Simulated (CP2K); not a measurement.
# [H2PO4]− (SMILES O=P([O-])(O)O): a first try and a second

Aim: energy and gradient of [H2PO4]− at PM6.

The results are computed with CP2K 2026.2.

**1. The molecule**

The species is [H2PO4]− (7 atoms), meant as a singlet with charge -1. SMILES: `O=P([O-])(O)O`. The coordinates come from a GFN2-xTB relaxation. This is one conformer, not always the lowest.

Bond lengths: O1–P2 1.485 Å, P2–O3 1.485 Å, P2–O4 1.671 Å, P2–O5 1.670 Å, O4–H6 0.952 Å, O5–H7 0.953 Å. Angles: O1–P2–O3 124.2°, O1–P2–O4 108.6°, O1–P2–O5 106.9°, O3–P2–O4 106.9°, O3–P2–O5 108.7°, O4–P2–O5 98.7°, P2–O4–H6 99.9°, P2–O5–H7 99.8°.

**2. First attempt**

qs.inp

```
&GLOBAL
    PROJECT qs
    RUN_TYPE ENERGY_FORCE
    PRINT_LEVEL MEDIUM
&END

&FORCE_EVAL
    METHOD QS
    &DFT
        CHARGE -1
        MULTIPLICITY 1
        &QS
            METHOD PM6
            EPS_DEFAULT 1.0E-10
            &SE
                &COULOMB
                    CUTOFF [angstrom] 50
                    RC_RANGE [angstrom] 0
                &END
                &EXCHANGE
                    CUTOFF [angstrom] 50
                    RC_RANGE [angstrom] 0
                &END
            &END
        &END
        # isolated system
        &POISSON
            PERIODIC NONE
            POISSON_SOLVER ANALYTIC
        &END
        # SCF settings
        &SCF
            SCF_GUESS ATOMIC
            EPS_SCF 1.0E-07
            MAX_SCF 96
            ADDED_MOS 2
            &DIAGONALIZATION
                ALGORITHM STANDARD
            &END
            &MIXING
                METHOD DIRECT_P_MIXING
                ALPHA 0.4
            &END
        &END
        # extra output
        &PRINT
            &MOMENTS
                PERIODIC F
                REFERENCE COM
                MAX_MOMENT 1
            &END
            &MO ON
                ENERGIES T
                OCCUPATION_NUMBERS T
                NDIGITS 6
                &EACH
                    QS_SCF 0
                &END
                ADD_LAST NUMERIC
            &END
            &HIRSHFELD OFF
            &END
        &END
    &END
    &SUBSYS
        # box in angstrom
        &CELL
            ABC [angstrom] 11.5 10.7 9.7
            PERIODIC NONE
        &END
        &COORD
            O      0.569870    -1.598300     0.412200
            P     -0.162430    -0.414470    -0.104690
            O     -1.397170    -0.490890    -0.926100
            O      2.100940     0.259620    -0.460020
            O      0.954420     0.535630    -0.904830
            H     -1.221940     1.100170     0.808200
            H      1.750940     0.259620    -0.460020
        &END
        &TOPOLOGY
            &CENTER_COORDINATES
            &END
        &END
    &END
    # extra output
    &PRINT
        &FORCES ON
        &END
    &END
&END
```

The run is started by

```bash
$ OMP_NUM_THREADS=1 cp2k.psmp -i qs.inp -o qs.out
```

The program printed:

```text
CP2K| version string:                                       CP2K version 2026.2
[...]
 GLOBAL| Method name                                                        CP2K
[...]
 GLOBAL| Run type                                                   ENERGY_FORCE
[...]
                             - Atoms:                                          7
[...]
                             - Spherical basis functions:                     27
[...]
 *** WARNING in particle_methods.F:720 :: The distance between the atoms 4 ***
 *** and 7 is only 0.350 angstrom and thus smaller than the threshold of   ***
 *** 0.500 angstrom                                                        ***
[...]
 Number of electrons:                                                         32
[...]
     1 P_Mix/Diag. 0.40E+00    0.0     0.83457841        16.1329374532  1.61E+01
[...]
    22 DIIS/Diag.  0.49E-07    0.0     0.00000009         9.0972432635 -7.82E-14
  *** SCF run converged in    22 steps ***
  Core-core repulsion energy [eV]:                           3924.84046920782976
  Core Hamiltonian energy [eV]:                             -2314.41992949720589
  Two-electron integral energy [eV]:                        -2725.74392246271645
  Electronic energy [eV]:                                   -3677.29189072856434
  Total energy [eV]:                                          247.54857847926559
  Atomic reference energy [eV]:                              1328.79734877693977
  Heat of formation [kcal/mol]:                             36351.40353522582882
[...]
 SE_DIPOLE| Moment [Debye]         -1.74050301      -2.03725937      -1.03183194
 SE_DIPOLE| Derivative [a.u.]       0.00000000       0.00000000       0.00000000
 ENERGY| Total FORCE_EVAL ( QS ) energy [hartree]              9.097243263488778
 FORCES| Atomic forces [hartree/bohr]
 FORCES|   Atom     x               y               z               |f|
 FORCES|      1  6.49724638E-03 -4.22733158E-03  2.08466760E-02   2.22411430E-02
 FORCES|      2 -1.37743665E-01  1.06474996E-02  6.42100122E-02   1.52347012E-01
 FORCES|      3 -1.89446951E-02 -9.99518949E-03 -3.21747562E-02   3.86525578E-02
 FORCES|      4  1.04850552E+03 -2.70183419E-02  4.57892532E-02   1.04850552E+03
 FORCES|      5 -4.26542709E-01  1.79039170E-01 -2.53811969E-01   5.27649715E-01
 FORCES|      6  5.66845923E-02 -5.41203136E-02 -1.85570834E-02   8.05389142E-02
 FORCES|      7 -1.04798547E+03 -9.43254932E-02  1.73697867E-01   1.04798549E+03
 FORCES| Sum    -2.27373675E-13  2.63677968E-16  1.66533454E-16
 FORCES| Total atomic force                                       2.27373889E-13
[...]
```

It took 0.2 s on 1 thread of Arm Neoverse V2, shared host.

**3. What went wrong**

The run finished; that doesn't make the result usable.

What is wrong: two atoms lie on top of or far too near each other. As the program read them, the closest atoms are 0.35 Å apart, against 0.95 Å in the sound input.

**4. Second attempt**

run.inp

```
&GLOBAL
  PROJECT_NAME run
  RUN_TYPE ENERGY_FORCE
  PRINT_LEVEL MEDIUM
&END GLOBAL

&FORCE_EVAL
  METHOD QS
  &DFT
    CHARGE -1
    &QS
      METHOD PM6
      EPS_DEFAULT 1.0E-10
      &SE
        &COULOMB
          CUTOFF [angstrom] 50
          RC_RANGE [angstrom] 0
        &END COULOMB
        &EXCHANGE
          CUTOFF [angstrom] 50
          RC_RANGE [angstrom] 0
        &END EXCHANGE
      &END SE
    &END QS
    &POISSON
      PERIODIC NONE
      POISSON_SOLVER ANALYTIC
    &END POISSON
    &SCF
      SCF_GUESS ATOMIC
      EPS_SCF 1.0E-07
      MAX_SCF 100
      ADDED_MOS 2
      &DIAGONALIZATION
        ALGORITHM STANDARD
      &END DIAGONALIZATION
      &MIXING
        METHOD DIRECT_P_MIXING
        ALPHA 0.4
      &END MIXING
    &END SCF
    &PRINT
      &MOMENTS
        PERIODIC F
        REFERENCE COM
        MAX_MOMENT 1
      &END MOMENTS
      &MO ON
        ENERGIES T
        OCCUPATION_NUMBERS T
        NDIGITS 6
        &EACH
          QS_SCF 0
        &END EACH
        ADD_LAST NUMERIC
      &END MO
      &HIRSHFELD OFF
      &END HIRSHFELD
    &END PRINT
  &END DFT
  &SUBSYS
    &CELL
      ABC 11.1 10.7 10.1
      PERIODIC NONE
    &END CELL
    &COORD
      O      0.569870    -1.598300     0.412200
      P     -0.162430    -0.414470    -0.104690
      O     -1.397170    -0.490890    -0.926100
      O     -0.493680     0.608230     1.175230
      O      0.954420     0.535630    -0.904830
      H     -1.221940     1.100170     0.808200
      H      1.750940     0.259620    -0.460020
    &END COORD
    &TOPOLOGY
      &CENTER_COORDINATES
      &END CENTER_COORDINATES
    &END TOPOLOGY
  &END SUBSYS
  &PRINT
    &FORCES ON
    &END FORCES
  &END PRINT
&END FORCE_EVAL
```

The run is started by

```bash
$ OMP_NUM_THREADS=1 cp2k.psmp -i run.inp -o run.out
```

The program printed:

```text
CP2K| version string:                                       CP2K version 2026.2
[...]
 GLOBAL| Method name                                                        CP2K
[...]
 GLOBAL| Run type                                                   ENERGY_FORCE
[...]
                             - Atoms:                                          7
[...]
                             - Spherical basis functions:                     27
[...]
 Number of electrons:                                                         32
[...]
     1 P_Mix/Diag. 0.40E+00    0.0     0.79033101       -42.3849524980 -4.24E+01
[...]
    17 DIIS/Diag.  0.15E-07    0.0     0.00000003       -49.2770829487 -1.85E-13
  *** SCF run converged in    17 steps ***
  Core-core repulsion energy [eV]:                           2303.86217464470110
  Core Hamiltonian energy [eV]:                             -2356.07037502569528
  Two-electron integral energy [eV]:                        -2577.37883813464350
  Electronic energy [eV]:                                   -3644.75979409301726
  Total energy [eV]:                                        -1340.89761944831571
  Atomic reference energy [eV]:                              1328.79734877693977
  Heat of formation [kcal/mol]:                              -279.03889270439191
[...]
 SE_DIPOLE| Moment [Debye]         -1.10989238      -2.85200232      -0.72211953
 SE_DIPOLE| Derivative [a.u.]       0.00000000       0.00000000       0.00000000
 ENERGY| Total FORCE_EVAL ( QS ) energy [hartree]            -49.277082948695401
 FORCES| Atomic forces [hartree/bohr]
 FORCES|   Atom     x               y               z               |f|
 FORCES|      1  1.32191698E-02 -9.02027289E-03  6.56156014E-03   1.72964113E-02
 FORCES|      2 -1.91050793E-02 -4.84378360E-02 -1.22466354E-02   5.34902617E-02
 FORCES|      3 -1.47401544E-02  5.46206979E-03 -7.21745263E-03   1.72973402E-02
 FORCES|      4  3.14453153E-03  3.38493365E-03  5.16693061E-03   6.93130769E-03
 FORCES|      5  1.02129215E-03  6.35279888E-03 -2.87812185E-03   7.04873582E-03
 FORCES|      6 -2.52434125E-02  3.15986826E-02  1.50741296E-02   4.31617423E-02
 FORCES|      7  4.17036526E-02  1.06596240E-02 -4.46041050E-03   4.32749060E-02
 FORCES| Sum     8.88178420E-16  7.49400542E-16  1.34094125E-15
 FORCES| Total atomic force                                       1.77442540E-15
[...]
```

Wall time 0.2 s (1 thread of Arm Neoverse V2, shared host).

**5. Outcome**

Level: PM6.

| quantity | value |
| --- | --- |
| total energy | -49.27708 Eh |
| HOMO energy | -6.03 eV |
| LUMO energy | 7.03 eV |
| HOMO–LUMO gap | 13.06 eV |
| heat of formation at this unrelaxed shape | -279.0 kcal/mol |
| largest force on an atom | 2.751 eV/Å |

**Reading.** The first attempt's energy was +1588.446 eV off this one. The largest force is 2.75 eV/Å: the shape isn't a stationary point for this species at this level.
